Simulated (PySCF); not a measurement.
An unknown is described by computed data only.

Formula: C4H5Cl.

- Triplet: lowest triplet excitation (Tamm–Dancoff): 5.11 eV [TDA wB97X-D/def2-SVPD]
- XPS: Cl2p3/2 205.7, C1s 290.4, C1s 290.6, C1s 291.8, C1s 293.0, Cl1s 2828.3 eV [ΔSCF SCAN, pcX-2 on the ionised atom, pcseg-1 elsewhere, spin-free X2C, 2p3/2 from a spin–orbit splitting computed afterwards within the 2p shell]
- NMR, other nuclei: isotropic shieldings of nuclei other than C and H, by class: 861 (1 Cl) ppm [GIAO HF/pcSseg-2]
- 13C NMR: chemical shifts (computed TMS as zero) by class: 91.8 (1 C), 78.9 (1 C), 31.9 (1 C), 3.5 (1 C) ppm [GIAO HF/pcSseg-2]
- Rotational structure: rotational constants A, B, C: 16.346, 1.472, 1.374 GHz [PBE0-D3(BJ)/def2-SVP]
- UV, first state: lowest singlet excitation: 5.82 eV (213 nm, f = 0.000) [TDDFT wB97X-D/def2-SVPD]
- Valence photoelectron: vertical ionisation energy: 9.86 eV [ΔSCF wB97X-D/def2-SVPD]

The electronic properties come from PySCF, for the isolated species, density fitting. Levels stand in brackets. Geometry: PBE0-D3(BJ)/def2-SVP; no solvent, vibrations or thermal averaging. Each NMR value is the plain mean over a class of atoms that symmetry, rotation or inversion makes alike.

**Question.** Give a SMILES that accounts for the data.

**Answer.** Numbering: `[CH3:1][C:2]#[C:3][CH2:4][Cl:5]`. Its formula, C4H5Cl, gives 2 degrees of unsaturation: 0 rings and 2 π bonds in the structure found. 4 carbons fall into 4 classes; from least to most shielded: alkyne carbon [C2] (91.8 ppm), alkyne carbon [C3] (78.9 ppm), sp3 C–Cl carbon [C4] (31.9 ppm), propargylic carbon [C1] (3.5 ppm). The other shieldings belong to: 861 ppm, alkyl chlorine [Cl5]. The core levels belong to: Cl2p3/2 205.7 eV, alkyl chlorine [Cl5]; C1s 290.4 eV, alkyne carbon [C3]; C1s 290.6 eV, alkyne carbon [C2]; C1s 291.8 eV, propargylic carbon [C1]; C1s 293.0 eV, sp3 C–Cl carbon [C4]; Cl1s 2828.3 eV, alkyl chlorine [Cl5]. The hole state at 290.6 eV has ⟨S²⟩ = 0.85 against 0.75, so that value is less sure. The hole state at 290.4 eV has ⟨S²⟩ = 0.84 against 0.75, so that value is less sure. The first electron is taken from the HOMO, whose largest Löwdin shares are 0.35 on an alkyne carbon, 0.34 on an alkyne carbon, 0.08 on the sp3 C–Cl carbon and 0.07 on the propargylic carbon. By its constants the optimised geometry is an asymmetric top. Structure: 1-chloro-2-butyne, `CC#CCCl`. Computed isomers that give other values at the same levels: `ClC=C1CC1` (rotational constant A: 14.354 GHz; this holds for the one conformer computed); `CC1=C(Cl)C1` (rotational constant A: 9.023 GHz; this holds for the one conformer computed); `ClCC1=CC1` (rotational constant A: 14.041 GHz; this holds for the one conformer computed). The assignments are read from this structure; whether some other isomer fits the data as well wasn't checked.

Timing: 7 timed runs behind this (inputs of 10 atoms) took 8.5 to 76 s of wall time each (median 18 s), on one thread of Arm Neoverse V1 (where recorded). For example: HF/pcSseg-2 NMR shielding, 16 s; PBE0-D3(BJ)/def2-SVP geometry optimisation (4 runs), 8.5 to 30 s each; TDDFT wB97X-D/def2-SVPD, 76 s. This isn't a like-for-like benchmark. Some hosts were shared, so the times are rough.
